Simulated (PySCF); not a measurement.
# UCCSDT/STO-3G run of CH3O (SMILES [CH2]O)

What is the energy change on altering one bond length of CH3O at UCCSDT/STO-3G? 

The calculation is run with PySCF 2.14.0.

8 further runs of the same task are left out: 8 set aside as unsound or not needed.

### Step 1. The structure to begin with

The species is CH3O (5 atoms), meant as a doublet with charge 0. SMILES: `[CH2]O`. The coordinates come from a PBE0-D4/def2-TZVP relaxation. This is one conformer, not always the lowest.

Bond lengths: C1–O2 1.357 Å, C1–H3 1.080 Å, C1–H4 1.084 Å, O2–H5 0.960 Å. Angles: C1–O2–H5 109.6°, O2–C1–H3 113.9°, O2–C1–H4 119.2°, H3–C1–H4 121.2°.

### Step 2. A single-point energy at UCCSDT/STO-3G

File job.py:

```python
# [CH2]O
from pyscf import gto, scf, cc

mol = gto.Mole()
mol.atom = '''
C       -0.327200      -0.313600       0.020200
O        0.269400       0.900700       0.120200
H       -1.375200      -0.266500      -0.236200
H        0.274300      -1.179600      -0.230000
H        1.208500       0.785300       0.284400
'''
mol.max_memory = 1860
mol.basis = 'sto-3g'
mol.spin = 1
mol.verbose = 3
mol.build()

mf = scf.UHF(mol)
mf.conv_tol = 1e-10
mf.kernel()
if not mf.converged:
    mf = mf.newton().run(mf.mo_coeff, mf.mo_occ)

mycc = cc.CCSDT(mf, frozen=2)
mycc.kernel()
energy = mycc.e_tot
print('E = %.10f Eh' % energy)
```

The run is started by

```console
$ OMP_NUM_THREADS=1 python job.py
```

The log of the run:

```text
converged SCF energy = -112.912562560306  <S^2> = 0.75956128  2S+1 = 2.0095385
_make_eris_incore_UCCSDT

WARN: A large `blksize_v_aaa` is being used, which may cause large memory consumption
      for storing contraction intermediates. If memory is sufficient, consider using
      `pyscf.cc.uccsdt_highm.UCCSDT` instead.

WARN: A large `blksize_v_aab` is being used, which may cause large memory consumption
      for storing contraction intermediates. If memory is sufficient, consider using
      `pyscf.cc.uccsdt_highm.UCCSDT` instead.

UCCSDT converged
E(UCCSDT) = -113.0156218537643   E_corr = -0.1030592934584344
E_corr(same-spin) = -0.0101969970219408
E_corr(oppo-spin) = -0.0928622964364936
E = -113.0156218538 Eh
```

It took 1.3 s on 1 thread of Arm Neoverse V1, shared host; peak memory 0.1 GiB.

### Step 3. The distorted shape at the same level

File job.py:

```python
from pyscf import gto, cc

mol = gto.M(
    atom='''
C     -1.182063    -1.740048    -0.056321
O      0.509092     1.702076     0.227145
H     -3.162496    -1.651042    -0.540847
H     -0.045393    -3.376551    -0.529131
H      2.283734     1.484002     0.537438
''',
    max_memory=1860,
    spin=1,
    unit='bohr',
    basis='sto-3g',
    charge=0,
    verbose=4,
)

mf = mol.UHF()
mf.conv_tol = 1e-10
mf.kernel()
if not mf.converged:
    mf = mf.newton().run(mf.mo_coeff, mf.mo_occ)

mycc = cc.CCSDT(mf, frozen=2)
mycc.kernel()
e_tot = mycc.e_tot
print('Final energy', e_tot)
```

The run is started by

```console
$ OMP_NUM_THREADS=1 python job.py
```

The log of the run:

```text
PySCF version 2.14.0

[... 117 lines left out ...]
converged SCF energy = -112.734705323178  <S^2> = 0.77318928  2S+1 = 2.0230564
[... 17 lines left out ...]
WARN: A large `blksize_v_aaa` is being used, which may cause large memory consumption
[... 3 lines left out ...]
WARN: A large `blksize_v_aab` is being used, which may cause large memory consumption
[... 10 lines left out ...]
Init t2, MP2 energy = -0.108342095875329
[... 39 lines left out ...]
UCCSDT converged
[... 3 lines left out ...]
Final energy -112.906863180251
```

Wall time 2.4 s (1 thread of Arm Neoverse V1, shared host); peak memory 0.12 GiB.

### Step 4. Outcome

At UCCSDT/STO-3G, 2 core orbitals frozen:

| quantity | value |
| --- | --- |
| first shape: total energy | -113.01562 Eh |
| first shape: dipole moment (Hartree–Fock density) | 1.41 D |
| first shape: HOMO energy (Hartree–Fock orbitals) (highest over α and β) | -7.24 eV |
| first shape: LUMO energy (Hartree–Fock orbitals) (lowest over α and β) | 9.36 eV |
| first shape: correlation energy (2 core orbitals frozen) | -103.1 mEh |
| first shape: ⟨S²⟩ of the reference determinant | 0.760 |
| first shape: T1 diagnostic | 0.015 |
| distorted shape: total energy | -112.90686 Eh |
| distorted shape: dipole moment (Hartree–Fock density) | 1.55 D |
| distorted shape: HOMO energy (Hartree–Fock orbitals) (highest over α and β) | -8.23 eV |
| distorted shape: LUMO energy (Hartree–Fock orbitals) (lowest over α and β) | 5.79 eV |
| distorted shape: correlation energy (2 core orbitals frozen) | -172.2 mEh |
| distorted shape: ⟨S²⟩ of the reference determinant | 0.773 |
| distorted shape: T1 diagnostic | 0.043 |
| energy change with the C1–O2 bond stretched from 1.357 to 2.035 Å | 2.959 eV |

With the C1–O2 bond stretched from 1.357 to 2.035 Å the energy rises by 2.96 eV (68 kcal/mol). The first shape isn't relaxed at this level, so the change isn't measured from a minimum. The minimal basis adds a large error of its own. Mulliken charges (first shape) of the mean-field density run from -0.30 on O2 to +0.21 on H5; they depend strongly on the basis.
